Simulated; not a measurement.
We consider zinc-blende HgS (metastable phase), described by r²SCAN0 (plane waves, PAW).

Input:

Input:
```yaml
crystal:
  lattice:
    - [0.0, 2.9692743856, 2.9692743856]
    - [2.9692743856, 0.0, 2.9692743856]
    - [2.9692743856, 2.9692743856, 0.0]
  atoms:
    - { symbol: Hg, position: [0.0, 0.0, 0.0] }
    - { symbol: S, position: [0.25, 0.25, 0.25] }
basis:
  ecutwfc: 520
  ecutrho_ratio: 4
  xc_grid: 3
kpoints:
  mp_grid: { grid: [8, 8, 8] }
hamiltonian:
  xc: r2scan0
  dispersion: none
  pseudopotentials: { kind: paw }
scf:
  occupations: { method: fermi_dirac, width: 0.01 }
  convergence: { dr2_threshold: 0.0000000002 }
output:
  forces: true
  stress: true
  eigenvalues: true
```

Excerpt of the program's output:

```
WARN output.stress: scf.exx.energy_threshold = 1e-6 eV is looser than the 2e-8 eV advised for a stress under a hybrid functional (1e-8 eV for each atom of the …
Crystal: 2 atoms, lattice volume = 52.358 Å³
Basis set: ecut = 520 eV, 1411 PW (Γ), exchange–correlation on 96×96×96 points (27 copies of the dense FFT grid, shifted against one another)
Bands: 17, of which v1, the nominal top of the filled ones, is band 13 counted from 1 (12 counted from 0)
Symmetry: 24 space group operations
Space group: F-43m (ITA 216), of the structure as read, at distance tolerance 3.7e-5 Å
k-points: 29 of 512 (time reversal used)
Functional: x = r2scan, c = r2scan; τ floored in thin density (d = 2e-4 eV/Å³), warm-up for x = 0.75 r2scan + 0.25 exact, c = r2scan; τ floored in thin density (d = 2e-4 eV/Å³)
SCF iter   1: F=—  HF=-14734.050854 eV  |F-HF|=—  |Δ(HF+E_count)|=         —  Δρ=6.84e-3  dr2=1.54e-2  dr2_τ=2.85e-2
SCF iter   2: F=—  HF=-14734.055051 eV  |F-HF|=—  |Δ(HF+E_count)|=   4.20e-3  Δρ=3.67e-3  dr2=3.14e-3  dr2_τ=1.09e-3
  ...
SCF 1 converged in 8 iterations: F = -14734.055004 eV  dr2 = 2.46e-11
Crystal: 2 atoms, lattice volume = 52.358 Å³
Initial density: handed on by an earlier stage of this run
Functional: x = 0.75 r2scan + 0.25 exact, c = r2scan; τ floored in thin density (d = 2e-4 eV/Å³)
SCF 2 converged in 7 iterations: F = -14731.139731 eV  dr2 = 4.21e-11
Crystal: 2 atoms, lattice volume = 52.358 Å³
Crystal: 2 atoms, lattice volume = 52.358 Å³
SCF iter   6: F=—  HF=-14731.149343 eV  |F-HF|=—  |Δ(HF+E_count)|=   5.81e-9  Δρ=2.20e-7  dr2=3.10e-10  dr2_τ=4.78e-12
SCF iter   7: F=-14731.149343 eV  HF=-14731.149343 eV  |F-HF|=6.18e-11  |Δ(HF+E_count)|=  2.95e-10  Δρ=3.73e-7  dr2=9.66e-11  dr2_τ=7.05e-12
SCF 4 converged in 7 iterations: F = -14731.149343 eV  dr2 = 9.66e-11
Free energy (F): -14731.149343 eV
Internal energy: -14731.149343 eV  (E = F + TS)
E sigma→0 (E₀):  -14731.149343 eV
Fermi energy:    7.098905 eV
--- Forces (eV/Å), atoms counted from 1 ---
  atom   1  Hg     0.00000000     0.00000000    -0.00000000
  atom   2  S     -0.00000000     0.00000000     0.00000000
--- Stress (GPa, compression-positive) ---
       -1.514035      -0.000000      -0.000000
       -0.000000      -1.514035       0.000000
       -0.000000       0.000000      -1.514035
  P = ⅓ Tr σ = -1.5140 GPa (-15.140 kbar)
```

The cell is one volume of an energy–volume scan, off the minimum.

The PAW data were made under PBE.

It cost roughly 5 core-minutes of CPU time.
